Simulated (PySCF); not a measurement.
A run for PySCF: R-BP86/6-31G* on SiO, 2S+1 = 1, a spin state set in the input, which need not be the lowest, a point of a bond scan (R = 1.440 Å).

```python
from pyscf import gto, scf, dft, mp
from pyscf.data.elements import chemcore

mol = gto.M(
    atom='''
    O     0.00000000    0.00000000    0.00000000
    Si    0.00000000    0.00000000    1.44033200
    ''',
    basis='6-31g*',
    cart=True,
    charge=0, spin=0, verbose=3, max_memory=1800)
mf = dft.RKS(mol, xc='b88,p86')
mf.conv_tol = 1e-8
mf.max_cycle = 100
mf.kernel()
if not mf.converged:
    mf = mf.newton().run(mf.mo_coeff, mf.mo_occ)
```

The log:

```
converged SCF energy = -364.718625616643
```

The run converged.

Cost: around 0.3 core-seconds (rough).
